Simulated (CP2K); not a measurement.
# GFN1-xTB run of [BPNH6]− (SMILES N[BH2-]P)

What is the energy difference between two shapes of [BPNH6]− at GFN1-xTB? 

The calculation is run with CP2K 2026.2.

2 further runs of the same task are left out: 1 that didn't finish, 1 set aside as unsound or not needed.

## Step 1: The molecule

[BPNH6]−: 9 atoms, total charge -1, spin state singlet. As SMILES, `N[BH2-]P`. The coordinates come from a GFN2-xTB relaxation. This is one conformer, not always the lowest.

Bond lengths: N1–B2 1.520 Å, B2–P3 2.084 Å, N1–H4 1.015 Å, N1–H5 1.015 Å, B2–H6 1.208 Å, B2–H7 1.209 Å, P3–H8 1.383 Å, P3–H9 1.380 Å. Some angles: N1–B2–P3 110.7°, N1–B2–H6 111.4°, N1–B2–H7 111.2°, P3–B2–H6 105.7°, P3–B2–H7 104.5°, B2–N1–H4 111.3°, B2–N1–H5 111.2°, B2–P3–H8 97.7°, B2–P3–H9 97.3°, H6–B2–H7 113.0°.

## Step 2: Energy and gradient at GFN1-xTB

calc.inp reads:

```
&GLOBAL
   PROJECT_NAME calc
   RUN_TYPE ENERGY_FORCE
   PRINT_LEVEL MEDIUM
&END GLOBAL

&FORCE_EVAL
   METHOD Quickstep
   &DFT
      CHARGE -1
      &QS
         METHOD XTB
         EPS_DEFAULT 1.0E-10
         &XTB
            GFN_TYPE 1
            CHECK_ATOMIC_CHARGES F
         &END XTB
      &END QS
      &POISSON
         PERIODIC NONE
         POISSON_SOLVER ANALYTIC
      &END POISSON
      &SCF
         SCF_GUESS ATOMIC
         EPS_SCF 1.0E-06
         MAX_SCF 100
         ADDED_MOS 4
         &DIAGONALIZATION
            ALGORITHM STANDARD
         &END DIAGONALIZATION
         &MIXING
            METHOD DIRECT_P_MIXING
            ALPHA 0.4
         &END MIXING
      &END SCF
      &PRINT
         &MOMENTS
            PERIODIC F
            REFERENCE COM
            MAX_MOMENT 1
         &END MOMENTS
         &MO ON
            ENERGIES T
            OCCUPATION_NUMBERS T
            NDIGITS 6
            &EACH
               QS_SCF 0
            &END EACH
            ADD_LAST NUMERIC
         &END MO
         &HIRSHFELD OFF
         &END HIRSHFELD
      &END PRINT
   &END DFT
   &SUBSYS
      &CELL
         ABC 10.4 11.3 12.1
         PERIODIC NONE
      &END CELL
      &COORD
         N      5.518665     6.288875     4.359600
         B      5.005265     6.214885     5.788220
         P      6.398065     5.279415     7.023740
         H      5.722175     5.364455     3.992490
         H      6.384635     6.815225     4.307670
         H      4.001935     5.546505     5.861160
         H      4.873285     7.319085     6.263090
         H      6.181195     3.980915     6.599280
         H      5.566385     5.083245     8.107510
      &END COORD
   &END SUBSYS
   &PRINT
      &FORCES ON
      &END FORCES
   &END PRINT
&END FORCE_EVAL
```

The run is started by

```
OMP_NUM_THREADS=1 cp2k.psmp calc.inp > calc.out
```

The log of the run:

```text
CP2K| version string:                                       CP2K version 2026.2
[...]
 GLOBAL| Method name                                                        CP2K
[...]
 GLOBAL| Run type                                                   ENERGY_FORCE
[...]
                             - Atoms:                                          9
[...]
                             - Spherical basis functions:                     29
[...]
 Number of electrons:                                                         20
[...]
     1 P_Mix/Diag. 0.40E+00    0.0     0.27145597       -10.6154937151 -1.06E+01
[...]
    11 DIIS/Diag.  0.48E-06    0.0     0.00000044       -10.6592258856 -8.56E-12
  *** SCF run converged in    11 steps ***
[...]
 TB_DIPOLE| Moment [Debye]          3.09322587      -1.07940125       0.66399740
 TB_DIPOLE| Derivative [a.u.]       0.00000000       0.00000000       0.00000000
[...]
 ENERGY| Total FORCE_EVAL ( QS ) energy [hartree]            -10.659225885622423
 FORCES| Atomic forces [hartree/bohr]
 FORCES|   Atom     x               y               z               |f|
 FORCES|      1  8.26761598E-03 -5.56490265E-04 -1.43872337E-02   1.66028807E-02
 FORCES|      2  7.15527120E-03 -1.06518988E-02  2.13215866E-02   2.48851544E-02
 FORCES|      3  1.40578777E-02  1.56983379E-02 -1.01524604E-02   2.33908998E-02
 FORCES|      4 -1.75125435E-03  1.54535759E-04  2.26132916E-04   1.77254315E-03
 FORCES|      5 -6.34895595E-04  1.24650621E-03  1.91171517E-04   1.41188409E-03
 FORCES|      6 -9.87678240E-03  5.82356744E-04 -2.45950951E-03   1.01950555E-02
 FORCES|      7 -4.87273427E-03  7.26778005E-03 -2.27508860E-04   8.75305240E-03
 FORCES|      8 -2.04059894E-03 -1.32487278E-02 -5.56648024E-03   1.45147695E-02
 FORCES|      9 -1.03044993E-02 -4.92399839E-04  1.10543017E-02   1.51202761E-02
 FORCES| Sum     1.05818132E-16  4.15249432E-17  2.60208521E-17
 FORCES| Total atomic force                                       1.16614248E-16
[...]
```

Wall time 1.4 s (1 thread of AMD EPYC 7R43 (Zen 3), shared host); peak memory 0.19 GiB.

## Step 3: The distorted shape

molecule.inp reads:

```
&GLOBAL
  PROJECT_NAME molecule
  RUN_TYPE ENERGY_FORCE
  PRINT_LEVEL MEDIUM
&END GLOBAL

&FORCE_EVAL
  METHOD Quickstep
  &DFT
    CHARGE -1
    MULTIPLICITY 1
    &QS
      METHOD XTB
      EPS_DEFAULT 1.0E-10
      &XTB
        GFN_TYPE 1
        CHECK_ATOMIC_CHARGES F
      &END XTB
    &END QS
    &POISSON
      PERIODIC NONE
      POISSON_SOLVER ANALYTIC
    &END POISSON
    &SCF
      SCF_GUESS ATOMIC
      EPS_SCF 1.0E-06
      MAX_SCF 100
      ADDED_MOS 4
      &DIAGONALIZATION
        ALGORITHM STANDARD
      &END DIAGONALIZATION
      &MIXING
        METHOD DIRECT_P_MIXING
        ALPHA 0.4
      &END MIXING
    &END SCF
    &PRINT
      &MOMENTS
        PERIODIC F
        REFERENCE COM
        MAX_MOMENT 1
      &END MOMENTS
      &MO ON
        ENERGIES T
        OCCUPATION_NUMBERS T
        NDIGITS 6
        &EACH
          QS_SCF 0
        &END EACH
        ADD_LAST NUMERIC
      &END MO
      &HIRSHFELD OFF
      &END HIRSHFELD
    &END PRINT
  &END DFT
  &SUBSYS
    &CELL
      ABC [angstrom] 10.4 11.4 12
      PERIODIC NONE
    &END CELL
    &COORD
      N      5.496822     6.323388     4.342721
      B      4.999881     6.272448     5.757395
      P      6.416624     5.335474     7.001281
      H      5.758052     5.396944     3.978210
      H      6.356262     6.905938     4.296991
      H      3.983376     5.622350     5.808283
      H      4.850474     7.375698     6.245857
      H      6.193044     4.024302     6.550380
      H      5.566844     5.114574     8.021790
    &END COORD
  &END SUBSYS
  &PRINT
    &FORCES ON
    &END FORCES
  &END PRINT
&END FORCE_EVAL
```

The run is started by

```
OMP_NUM_THREADS=1 cp2k.psmp molecule.inp > molecule.out
```

The log of the run:

```text
CP2K| version string:                                       CP2K version 2026.2
[...]
 GLOBAL| Method name                                                        CP2K
[...]
 GLOBAL| Run type                                                   ENERGY_FORCE
[...]
                             - Atoms:                                          9
[...]
                             - Spherical basis functions:                     29
[...]
 Number of electrons:                                                         20
[...]
     1 P_Mix/Diag. 0.40E+00    0.0     0.28970413       -10.6119633383 -1.06E+01
[...]
    11 DIIS/Diag.  0.46E-06    0.0     0.00000039       -10.6568062690 -8.02E-12
  *** SCF run converged in    11 steps ***
[...]
 TB_DIPOLE| Moment [Debye]          3.13167375      -1.01769908       0.75239462
 TB_DIPOLE| Derivative [a.u.]       0.00000000       0.00000000       0.00000000
[...]
 ENERGY| Total FORCE_EVAL ( QS ) energy [hartree]            -10.656806269021468
 FORCES| Atomic forces [hartree/bohr]
 FORCES|   Atom     x               y               z               |f|
 FORCES|      1  2.98428730E-02  6.14392696E-03 -2.57378647E-02   3.98846159E-02
 FORCES|      2  3.55950285E-03 -1.25020534E-02  2.84400535E-02   3.12699224E-02
 FORCES|      3  1.48423413E-02  1.06325098E-02 -2.46789577E-02   3.06984741E-02
 FORCES|      4 -4.52282674E-03  9.60140199E-03  5.33448581E-03   1.18785361E-02
 FORCES|      5 -1.40171527E-02 -9.52788516E-03 -1.64010763E-03   1.70279511E-02
 FORCES|      6 -9.18316462E-03 -2.07302097E-03  1.44460822E-03   9.52443285E-03
 FORCES|      7 -2.69998517E-03  5.84042275E-03 -2.51807681E-03   6.90949844E-03
 FORCES|      8  9.60627718E-04 -6.12262019E-03 -4.37651050E-03   7.58703682E-03
 FORCES|      9 -1.87822156E-02 -1.99268182E-03  2.37323698E-02   3.03309706E-02
 FORCES| Sum    -7.28583860E-17 -1.60028241E-16 -4.85722573E-17
 FORCES| Total atomic force                                       1.82418876E-16
[...]
```

Run time: 1.6 s. Hardware: 1 thread of AMD EPYC 7R43 (Zen 3), shared host; peak memory 0.19 GiB.

## Step 4: Results

At GFN1-xTB:

| quantity | value |
| --- | --- |
| first shape: total energy | -10.65923 Eh |
| first shape: HOMO energy | -3.13 eV |
| first shape: LUMO energy | 2.17 eV |
| first shape: HOMO–LUMO gap | 5.30 eV |
| first shape: dispersion energy | -6.51 kJ/mol |
| first shape: largest force on an atom | 1.280 eV/Å |
| distorted shape: total energy | -10.65681 Eh |
| distorted shape: HOMO energy | -3.14 eV |
| distorted shape: LUMO energy | 2.19 eV |
| distorted shape: HOMO–LUMO gap | 5.33 eV |
| distorted shape: dispersion energy | -6.52 kJ/mol |
| distorted shape: largest force on an atom | 2.051 eV/Å |
| energy change with the atoms displaced | 0.066 eV |

**Reading.** With the atoms displaced the energy rises by 0.07 eV (6.4 kJ/mol). The first shape isn't relaxed at this level, so the change isn't measured from a minimum. The largest force (first shape) is 1.28 eV/Å: the shape isn't a stationary point for this species at this level.
